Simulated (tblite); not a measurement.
Compound: C5H11O (doublet state).
Geometry (GFN2-xTB, Å), atoms numbered from 1 in this order:
```
atom  x, y, z in Å
C1     2.656    0.244   -0.693
C2     1.549    0.148    0.270
C3     0.213   -0.215   -0.388
C4    -0.949   -0.131    0.610
C5    -2.261   -0.576   -0.038
O6    -1.065    1.166    1.155
H7     3.668    0.076   -0.383
H8     2.475    0.565   -1.701
H9     1.788   -0.579    1.052
H10    1.403    1.111    0.790
H11    0.022    0.473   -1.217
H12    0.266   -1.225   -0.794
H13   -0.733   -0.770    1.474
H14   -3.080   -0.458    0.667
H15   -2.471    0.028   -0.919
H16   -2.202   -1.619   -0.337
H17   -1.285    1.775    0.440
```

All values are computed: GFN2-xTB (tblite) harmonic vibrations without scaling, gas phase. This tight-binding method is rough: wavenumbers can miss measured ones by several per cent, in bad cases by 10 to 20. One conformer, not necessarily the lowest. Open shells enter through the occupations alone, without spin polarisation, and single modes of such species can be off by tens of per cent.

Harmonic wavenumbers (cm⁻¹): 73.4, 91.3, 113.9, 176.5, 210.4, 317.2, 353.0, 370.6, 439.4, 485.0, 498.0, 761.5, 878.3, 898.9, 960.2, 982.1, 1031.4, 1076.2, 1092.0, 1137.6, 1149.7, 1155.0, 1223.4, 1258.2, 1272.8, 1312.2, 1349.6, 1353.5, 1403.2, 1406.3, 1452.7, 1480.5, 1490.4, 1496.4, 2803.4, 2939.8, 2943.3, 2961.0, 2991.1, 3015.8, 3041.1, 3049.1, 3134.7, 3176.2, 3530.3.

A = 7389, B = 1829, C = 1596 MHz; mass 87.081 u (most abundant isotopes); point group C1, symmetry number 1; spin multiplicity 2.

Question: Zero-point energy?

Answer: Half the sum of the wavenumbers: 32168 cm⁻¹ = 384.82 kJ/mol.

Question: Entropy at 400 K, 1 bar (ideal gas, RRHO, classical rotation)?

Answer: Translation 170.67, rotation 117.06, vibration 128.00, spin (R ln 2) 5.76: S = 421.5 J/(mol K).

Question: And Cp and H(400 K) − H(0)?

Answer: Cp = 167.74 J/(mol K), of which vibrations give 134.48 (their classical limit is 45 R = 374.2); H(400 K) − H(0) = 40.37 kJ/mol without the zero-point energy, 27.07 from vibrations.

Question: Blend soft modes into free rotors: weight 1/[1 + (100 cm⁻¹/ν̃)⁴] for the oscillator and the rest for a rotor with moment μB/(μ + B), μ = h/(8π²ν), B = 10⁻⁴⁴ kg m². What vibrational entropy results?

Answer: 120.45 J/(mol K) in place of 128.00, which changes −T·S at 400 K by +3.02 kJ/mol.

Question: How do the functions run with temperature in this model?

Answer: 
```json
{"T (K)": "50", "S (J/(mol K))": "232.0", "Cp (J/(mol K))": "49.7", "H − H(0) (kJ/mol)": "1.94", "G − H(0) (kJ/mol)": "-9.66", "ln q(vib)": "0.25"}
{"T (K)": "100", "S (J/(mol K))": "272.8", "Cp (J/(mol K))": "69.5", "H − H(0) (kJ/mol)": "4.94", "G − H(0) (kJ/mol)": "-22.34", "ln q(vib)": "1.11"}
{"T (K)": "298.15", "S (J/(mol K))": "377.5", "Cp (J/(mol K))": "133.2", "H − H(0) (kJ/mol)": "25.04", "G − H(0) (kJ/mol)": "-87.51", "ln q(vib)": "5.18"}
{"T (K)": "373.15", "S (J/(mol K))": "410.2", "Cp (J/(mol K))": "158.8", "H − H(0) (kJ/mol)": "35.99", "G − H(0) (kJ/mol)": "-117.06", "ln q(vib)": "6.71"}
{"T (K)": "500", "S (J/(mol K))": "462.3", "Cp (J/(mol K))": "198.4", "H − H(0) (kJ/mol)": "58.72", "G − H(0) (kJ/mol)": "-172.44", "ln q(vib)": "9.29"}
{"T (K)": "750", "S (J/(mol K))": "554.5", "Cp (J/(mol K))": "256.1", "H − H(0) (kJ/mol)": "116.04", "G − H(0) (kJ/mol)": "-299.82", "ln q(vib)": "14.27"}
{"T (K)": "1000", "S (J/(mol K))": "633.8", "Cp (J/(mol K))": "295.2", "H − H(0) (kJ/mol)": "185.24", "G − H(0) (kJ/mol)": "-448.60", "ln q(vib)": "18.99"}
```

q(vib) and H(0) count from the zero-point level.

Question: Which modes carry the vibrational entropy at 400 K?

Answer: 73.4 cm⁻¹: 19.41; 91.3 cm⁻¹: 17.61; 113.9 cm⁻¹: 15.79; 176.5 cm⁻¹: 12.23; 210.4 cm⁻¹: 10.83; 317.2 cm⁻¹: 7.65 J/(mol K); the other 39 give 44.48 together.

Question: What must be added to the electronic energy to get the Gibbs energy at 400 K and 1 bar?

Answer: ZPE + [H(400 K) − H(0)] − T·S = 384.82 + 40.37 − 168.60 = 256.59 kJ/mol.

Hindered rotation and anharmonicity are outside this model. Other conformers, if any are populated, would add a mixing term that is left out. The structure is chiral; the term R ln 2 for an equal mix with its mirror image is left out.

On Arm Neoverse V2, one thread, shared host with 96 logical CPUs at a one-minute load of 69, this took 0.33 s wall. This covers the Hessian and the dipole derivatives.
